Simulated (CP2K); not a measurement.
**A workflow on BNH6 (SMILES [BH3-][NH3+])**

Wanted: energy and gradient (singlet BNH6, PBE/def2-TZVP), then energy and gradient (doublet [BNH6]+, UPBE/def2-TZVP), then energy and forces (singlet BNH6, PBE/def2-TZVP), then energy and gradient (doublet [BNH6]+, UPBE/def2-TZVP), then energy and gradient (singlet BNH6, PBE/def2-TZVP), then energy and forces (doublet [BNH6]+, UPBE/def2-TZVP) of BH6N. The setting varied is the SCF convergence threshold. 

Program for the calculation: CP2K 2026.2.

6 further runs of the same task are left out: 6 set aside as unsound or not needed.

### 1 The molecule

BNH6: 8 atoms, total charge 0, spin state singlet. SMILES: `[BH3-][NH3+]`. The shape is that of a PBE0-D4/def2-TZVP optimisation.

Bond lengths: B1–N2 1.639 Å, B1–H3 1.212 Å, B1–H4 1.212 Å, B1–H5 1.212 Å, N2–H6 1.015 Å, N2–H7 1.015 Å, N2–H8 1.015 Å. Some angles: B1–N2–H6 110.9°, B1–N2–H7 110.9°, B1–N2–H8 110.9°, N2–B1–H3 105.3°, N2–B1–H4 105.3°, N2–B1–H5 105.3°, H6–N2–H7 108.0°, H6–N2–H8 108.0°, H7–N2–H8 108.0°, H3–B1–H4 113.3°.

### 2 Energy and forces at PBE/def2-TZVP (run 1)

Contents of job.inp:

```
&GLOBAL
    PROJECT_NAME job
    RUN_TYPE ENERGY_FORCE
    PRINT_LEVEL MEDIUM
&END GLOBAL
&FORCE_EVAL
    METHOD QS
    &DFT
        BASIS_SET_FILE_NAME ./def2_tzvp.basis
        POTENTIAL_FILE_NAME POTENTIAL
        &QS
            METHOD GAPW
            EPS_DEFAULT 1.0E-10
        &END QS
        # plane-wave cutoff in Ry
        &MGRID
            CUTOFF 280
            REL_CUTOFF 50
            NGRIDS 4
        &END MGRID
        # cluster boundary conditions
        &POISSON
            PERIODIC NONE
            POISSON_SOLVER WAVELET
        &END POISSON
        &SCF
            SCF_GUESS ATOMIC
            EPS_SCF 1.0E-05
            MAX_SCF 150
            ADDED_MOS 3
            &DIAGONALIZATION
                ALGORITHM STANDARD
            &END DIAGONALIZATION
            &MIXING
                METHOD DIRECT_P_MIXING
                ALPHA 0.4
            &END MIXING
        &END SCF
        &XC
            &XC_FUNCTIONAL
                &GGA_X_PBE
                &END GGA_X_PBE
                &GGA_C_PBE
                &END GGA_C_PBE
            &END XC_FUNCTIONAL
        &END XC
        &PRINT
            &MOMENTS
                PERIODIC F
                REFERENCE COM
                MAX_MOMENT 1
            &END MOMENTS
            &MO ON
                ENERGIES T
                OCCUPATION_NUMBERS T
                NDIGITS 6
                &EACH
                    QS_SCF 0
                &END EACH
                ADD_LAST NUMERIC
            &END MO
            &HIRSHFELD OFF
            &END HIRSHFELD
        &END PRINT
    &END DFT
    &SUBSYS
        # vacuum box
        &CELL
            ABC 9.9 9.9 9.9
            PERIODIC NONE
        &END CELL
        &COORD
            B     -0.191300     0.250800    -0.775400
            N      0.206500    -0.255100     0.731700
            H     -0.078200    -0.728400    -1.481000
            H     -1.332600     0.649700    -0.687200
            H      0.604400     1.126600    -1.038400
            H      0.140800     0.507000     1.398700
            H      1.156600    -0.611300     0.755300
            H     -0.414000    -0.996500     1.040500
        &END COORD
        &TOPOLOGY
            &CENTER_COORDINATES
            &END CENTER_COORDINATES
        &END TOPOLOGY
        &KIND B
            BASIS_SET def2-TZVP
            POTENTIAL ALL
        &END KIND
        &KIND N
            BASIS_SET def2-TZVP
            POTENTIAL ALL
        &END KIND
        &KIND H
            BASIS_SET def2-TZVP
            POTENTIAL ALL
        &END KIND
    &END SUBSYS
    # extra output
    &PRINT
        &FORCES ON
        &END FORCES
    &END PRINT
&END FORCE_EVAL
```

Started as:

```sh
$ OMP_NUM_THREADS=2 cp2k.psmp -i job.inp > job.out 2>&1
```

The program printed:

```text
CP2K| version string:                                       CP2K version 2026.2
[...]
 GLOBAL| Method name                                                        CP2K
[...]
 GLOBAL| Run type                                                   ENERGY_FORCE
[...]
 DFT| Spin restricted Kohn-Sham (RKS) calculation                            RKS
 DFT| Multiplicity                                                             1
[...]
 DFT| Charge                                                                   0
[...]
 FUNCTIONAL| GGA_X_PBE:
[...]
 FUNCTIONAL| GGA_C_PBE:
[...]
 QS| Method:                                                                GAPW
[...]
 QS| Density cutoff [a.u.]:                                                140.0
[...]
 QS| Relative density cutoff [a.u.]:                                        25.0
[...]
                             - Atoms:                                          8
[...]
                             - Spherical basis functions:                     98
[...]
 Number of electrons:                                                         18
[...]
     1 P_Mix/Diag. 0.40E+00    1.0     0.36276237       -83.1835925460 -8.32E+01
[...]
    11 DIIS/Diag.  0.25E-04    0.6     0.00000455       -83.1174717918 -6.88E-10
  *** SCF run converged in    11 steps ***
[...]
  Overlap energy of the core charge distribution:               0.00001125860022
  Self energy of the core charge distribution:                -72.51475830520786
  Core Hamiltonian energy:                                    -10.63967955557981
  Hartree energy:                                              27.33246797887501
  Exchange-correlation energy:                                 -6.35850241843114
[...]
                     Mulliken Population Analysis
 #  Atom  Element  Kind  Atomic population                           Net charge
       1     B        1          5.325883                             -0.325883
       2     N        2          7.405713                             -0.405713
       3     H        3          1.032180                             -0.032180
       4     H        3          1.032202                             -0.032202
       5     H        3          1.032197                             -0.032197
       6     H        3          0.723941                              0.276059
       7     H        3          0.723945                              0.276055
       8     H        3          0.723939                              0.276061
 # Total charge                             18.000000                  0.000000
[...]
  Dipole moment [Debye]
    X=  0.1315185E+01 Y= -0.1672315E+01 Z=  0.4982049E+01  Total=      5.4173023
 ENERGY| Total FORCE_EVAL ( QS ) energy [hartree]            -83.117471791963311
 FORCES| Atomic forces [hartree/bohr]
 FORCES|   Atom     x               y               z               |f|
 FORCES|      1 -2.18564046E-04  2.89160249E-04 -8.61662825E-04   9.34797687E-04
 FORCES|      2 -1.29781037E-03  1.59203985E-03 -5.09245570E-03   5.49108438E-03
 FORCES|      3  1.74193700E-04 -1.81973833E-03 -1.51699844E-03   2.37551579E-03
 FORCES|      4 -2.22926007E-03  8.23048395E-04 -4.73220211E-07   2.37634370E-03
 FORCES|      5  1.49755707E-03  1.74920605E-03 -6.83066032E-04   2.40186973E-03
 FORCES|      6 -3.97956477E-04  5.34893202E-03  5.08817247E-03   7.39316862E-03
 FORCES|      7  6.83892356E-03 -2.63293466E-03  4.72903777E-04   7.34349089E-03
 FORCES|      8 -4.35275268E-03 -5.39132440E-03  2.51699568E-03   7.37211652E-03
 FORCES| Sum     1.43306915E-05 -4.16108146E-05 -7.65842818E-05
 FORCES| Total atomic force                                       8.83288221E-05
[...]
```

It took 9.9 s on 2 threads of AMD EPYC 7R43 (Zen 3), shared host; peak memory 0.55 GiB.

### 3 The doublet cation: energy and forces at UPBE/def2-TZVP (run 2)

Contents of mol.inp:

```
&FORCE_EVAL
   METHOD QS
   &DFT
      BASIS_SET_FILE_NAME ./def2_tzvp.basis
      POTENTIAL_FILE_NAME POTENTIAL
      CHARGE 1
      MULTIPLICITY 2
      UNRESTRICTED_KOHN_SHAM T
      &QS
         METHOD GAPW
         EPS_DEFAULT 1.0E-10
      &END QS
      &MGRID
         CUTOFF 280
         REL_CUTOFF 50
         NGRIDS 4
      &END MGRID
      &POISSON
         PERIODIC NONE
         POISSON_SOLVER WAVELET
      &END POISSON
      &SCF
         SCF_GUESS ATOMIC
         EPS_SCF 1.0E-05
         MAX_SCF 40
         &OT
            MINIMIZER CG
            PRECONDITIONER FULL_SINGLE_INVERSE
         &END OT
         &OUTER_SCF
            EPS_SCF 1.0E-05
            MAX_SCF 10
         &END OUTER_SCF
      &END SCF
      &XC
         &XC_FUNCTIONAL
            &GGA_X_PBE
            &END GGA_X_PBE
            &GGA_C_PBE
            &END GGA_C_PBE
         &END XC_FUNCTIONAL
      &END XC
      &PRINT
         &MOMENTS
            PERIODIC F
            REFERENCE COM
            MAX_MOMENT 1
         &END MOMENTS
         &MO_CUBES
            NLUMO 5
            NHOMO -1
            WRITE_CUBE F
         &END MO_CUBES
         &HIRSHFELD OFF
         &END HIRSHFELD
      &END PRINT
   &END DFT
   &SUBSYS
      &CELL
         ABC 9.9 9.9 9.9
         PERIODIC NONE
      &END CELL
      &COORD
         B     -0.191300     0.250800    -0.775400
         N      0.206500    -0.255100     0.731700
         H     -0.078200    -0.728400    -1.481000
         H     -1.332600     0.649700    -0.687200
         H      0.604400     1.126600    -1.038400
         H      0.140800     0.507000     1.398700
         H      1.156600    -0.611300     0.755300
         H     -0.414000    -0.996500     1.040500
      &END COORD
      &TOPOLOGY
         &CENTER_COORDINATES
         &END CENTER_COORDINATES
      &END TOPOLOGY
      &KIND B
         BASIS_SET def2-TZVP
         POTENTIAL ALL
      &END KIND
      &KIND N
         BASIS_SET def2-TZVP
         POTENTIAL ALL
      &END KIND
      &KIND H
         BASIS_SET def2-TZVP
         POTENTIAL ALL
      &END KIND
   &END SUBSYS
   &PRINT
      &FORCES ON
      &END FORCES
   &END PRINT
&END FORCE_EVAL

&GLOBAL
   PROJECT mol
   RUN_TYPE ENERGY_FORCE
   PRINT_LEVEL MEDIUM
&END GLOBAL
```

Started as:

```sh
$ OMP_NUM_THREADS=2 cp2k.psmp -i mol.inp -o mol.out
```

The program printed:

```text
CP2K| version string:                                       CP2K version 2026.2
[...]
 GLOBAL| Method name                                                        CP2K
[...]
 GLOBAL| Run type                                                   ENERGY_FORCE
[...]
 DFT| Spin unrestricted (spin-polarized) Kohn-Sham calculation               UKS
 DFT| Multiplicity                                                             2
[...]
 DFT| Charge                                                                   1
[...]
 FUNCTIONAL| GGA_X_PBE:
[...]
 FUNCTIONAL| GGA_C_PBE:
[...]
 QS| Method:                                                                GAPW
[...]
 QS| Density cutoff [a.u.]:                                                140.0
[...]
 QS| Relative density cutoff [a.u.]:                                        25.0
[...]
                             - Atoms:                                          8
[...]
                             - Spherical basis functions:                     98
[...]
 Number of electrons:                                                          9
[...]
     1 OT CG       0.80E-01    1.4     0.29058998       -77.3316404355 -7.73E+01
[...]
    29 OT CG       0.23E-01    1.0     0.00000802       -82.7395574646 -2.27E-09
  *** SCF run converged in    29 steps ***
[...]
  Overlap energy of the core charge distribution:               0.00001125860022
  Self energy of the core charge distribution:                -72.51475830520786
  Core Hamiltonian energy:                                    -10.89107182020314
  Hartree energy:                                              27.64670193877065
  Exchange-correlation energy:                                 -6.05336351819369
[...]
                     Mulliken Population Analysis
 #  Atom  Element  Kind  Atomic population (alpha,beta) Net charge  Spin moment
       1     B        1         2.798312     2.399036    -0.197348     0.399276
       2     N        2         3.676786     3.673482    -0.350268     0.003304
       3     H        3         0.476808     0.362666     0.160526     0.114142
       4     H        3         0.477223     0.361878     0.160899     0.115345
       5     H        3         0.543714     0.196536     0.259750     0.347178
       6     H        3         0.341808     0.337204     0.320988     0.004604
       7     H        3         0.341794     0.337169     0.321036     0.004625
       8     H        3         0.343555     0.332029     0.324416     0.011525
 # Total charge and spin        9.000000     8.000000     1.000000     1.000000
[...]
 HOMO - LUMO gap [eV] :    0.036663
 ENERGY| Total FORCE_EVAL ( QS ) energy [hartree]            -82.739557466743932
 FORCES| Atomic forces [hartree/bohr]
 FORCES|   Atom     x               y               z               |f|
 FORCES|      1 -3.63518503E-02 -6.36745533E-02  5.24336362E-02   9.01398467E-02
 FORCES|      2 -4.11722746E-03  1.20880027E-02 -2.77215838E-02   3.05214282E-02
 FORCES|      3  2.83678220E-02  1.35420163E-03 -1.56867447E-02   3.24444316E-02
 FORCES|      4  2.37518196E-05  3.25146537E-02  2.18451033E-03   3.25879633E-02
 FORCES|      5  1.24613308E-02  2.80317923E-02 -2.87711857E-02   4.20576660E-02
 FORCES|      6 -3.04786640E-03  7.79641700E-03  1.01236881E-02   1.31363111E-02
 FORCES|      7  1.07184808E-02 -7.37771726E-03  1.35532995E-03   1.30825633E-02
 FORCES|      8 -8.04983821E-03 -1.07847029E-02  6.04413632E-03   1.47526708E-02
 FORCES| Sum     4.60298754E-06 -5.19061533E-05 -3.82132330E-05
 FORCES| Total atomic force                                       6.46195591E-05
[...]
```

Run time: 3.1 min. Hardware: 2 threads of AMD EPYC 7R43 (Zen 3), shared host; peak memory 0.66 GiB.

Runs 3 to 4 aren't shown in full; the table further down has their settings and results.

### 4 Energy and forces at PBE/def2-TZVP (run 5)

Contents of job.inp:

```
&FORCE_EVAL
  METHOD Quickstep
  &DFT
    BASIS_SET_FILE_NAME ./def2_tzvp.basis
    POTENTIAL_FILE_NAME POTENTIAL
    &QS
      METHOD GAPW
      EPS_DEFAULT 1.0E-10
    &END QS
    &MGRID
      CUTOFF 280
      REL_CUTOFF 50
      NGRIDS 4
    &END MGRID
    &POISSON
      PERIODIC NONE
      POISSON_SOLVER WAVELET
    &END POISSON
    &SCF
      SCF_GUESS ATOMIC
      EPS_SCF 1.0E-08
      MAX_SCF 150
      ADDED_MOS 3
      &DIAGONALIZATION
        ALGORITHM STANDARD
      &END DIAGONALIZATION
      &MIXING
        METHOD DIRECT_P_MIXING
        ALPHA 0.4
      &END MIXING
    &END SCF
    &XC
      &XC_FUNCTIONAL
        &GGA_X_PBE
        &END GGA_X_PBE
        &GGA_C_PBE
        &END GGA_C_PBE
      &END XC_FUNCTIONAL
    &END XC
    &PRINT
      &MOMENTS
        PERIODIC F
        REFERENCE COM
        MAX_MOMENT 1
      &END MOMENTS
      &MO ON
        ENERGIES T
        OCCUPATION_NUMBERS T
        NDIGITS 6
        &EACH
          QS_SCF 0
        &END EACH
        ADD_LAST NUMERIC
      &END MO
      &HIRSHFELD OFF
      &END HIRSHFELD
    &END PRINT
  &END DFT
  &SUBSYS
    &CELL
      ABC 9.9 9.9 9.9
      PERIODIC NONE
    &END CELL
    &COORD
      B     -0.191300     0.250800    -0.775400
      N      0.206500    -0.255100     0.731700
      H     -0.078200    -0.728400    -1.481000
      H     -1.332600     0.649700    -0.687200
      H      0.604400     1.126600    -1.038400
      H      0.140800     0.507000     1.398700
      H      1.156600    -0.611300     0.755300
      H     -0.414000    -0.996500     1.040500
    &END COORD
    &TOPOLOGY
      &CENTER_COORDINATES
      &END CENTER_COORDINATES
    &END TOPOLOGY
    &KIND B
      BASIS_SET def2-TZVP
      POTENTIAL ALL
    &END KIND
    &KIND N
      BASIS_SET def2-TZVP
      POTENTIAL ALL
    &END KIND
    &KIND H
      BASIS_SET def2-TZVP
      POTENTIAL ALL
    &END KIND
  &END SUBSYS
  &PRINT
    &FORCES ON
    &END FORCES
  &END PRINT
&END FORCE_EVAL
&GLOBAL
  PROJECT job
  RUN_TYPE ENERGY_FORCE
  PRINT_LEVEL MEDIUM
&END GLOBAL
```

Started as:

```sh
$ OMP_NUM_THREADS=2 cp2k.psmp job.inp > job.out
```

The program printed:

```text
CP2K| version string:                                       CP2K version 2026.2
[...]
 GLOBAL| Method name                                                        CP2K
[...]
 GLOBAL| Run type                                                   ENERGY_FORCE
[...]
 DFT| Spin restricted Kohn-Sham (RKS) calculation                            RKS
 DFT| Multiplicity                                                             1
[...]
 DFT| Charge                                                                   0
[...]
 FUNCTIONAL| GGA_X_PBE:
[...]
 FUNCTIONAL| GGA_C_PBE:
[...]
 QS| Method:                                                                GAPW
[...]
 QS| Density cutoff [a.u.]:                                                140.0
[...]
 QS| Relative density cutoff [a.u.]:                                        25.0
[...]
                             - Atoms:                                          8
[...]
                             - Spherical basis functions:                     98
[...]
 Number of electrons:                                                         18
[...]
     1 P_Mix/Diag. 0.40E+00    1.1     0.36276237       -83.1835925460 -8.32E+01
[...]
    16 DIIS/Diag.  0.42E-07    0.6     7.1883E-09       -83.1174717920 -4.26E-14
  *** SCF run converged in    16 steps ***
[...]
  Overlap energy of the core charge distribution:               0.00001125860022
  Self energy of the core charge distribution:                -72.51475830520786
  Core Hamiltonian energy:                                    -10.63973215822409
  Hartree energy:                                              27.33251974194944
  Exchange-correlation energy:                                 -6.35849241291456
[...]
                     Mulliken Population Analysis
 #  Atom  Element  Kind  Atomic population                           Net charge
       1     B        1          5.325894                             -0.325894
       2     N        2          7.405717                             -0.405717
       3     H        3          1.032176                             -0.032176
       4     H        3          1.032199                             -0.032199
       5     H        3          1.032194                             -0.032194
       6     H        3          0.723940                              0.276060
       7     H        3          0.723943                              0.276057
       8     H        3          0.723938                              0.276062
 # Total charge                             18.000000                 -0.000000
[...]
  Dipole moment [Debye]
    X=  0.1315175E+01 Y= -0.1672302E+01 Z=  0.4982010E+01  Total=      5.4172592
 ENERGY| Total FORCE_EVAL ( QS ) energy [hartree]            -83.117471792009397
 FORCES| Atomic forces [hartree/bohr]
 FORCES|   Atom     x               y               z               |f|
 FORCES|      1 -2.18863269E-04  2.89540701E-04 -8.62793654E-04   9.36027691E-04
 FORCES|      2 -1.29775734E-03  1.59197269E-03 -5.09225545E-03   5.49086666E-03
 FORCES|      3  1.74209397E-04 -1.81969087E-03 -1.51684749E-03   2.37538419E-03
 FORCES|      4 -2.22914335E-03  8.22984677E-04 -3.86315277E-07   2.37621211E-03
 FORCES|      5  1.49751772E-03  1.74910387E-03 -6.82950780E-04   2.40173800E-03
 FORCES|      6 -3.98038832E-04  5.34962546E-03  5.08865473E-03   7.39400666E-03
 FORCES|      7  6.83972201E-03 -2.63321121E-03  4.72827997E-04   7.34432875E-03
 FORCES|      8 -4.35331638E-03 -5.39193529E-03  2.51716723E-03   7.37295467E-03
 FORCES| Sum     1.43299514E-05 -4.16099804E-05 -7.65837236E-05
 FORCES| Total atomic force                                       8.83278252E-05
[...]
```

Run time: 14 s. Hardware: 2 threads of AMD EPYC 7R43 (Zen 3), shared host; peak memory 0.55 GiB.

(Part 1 of 2 ends here.)
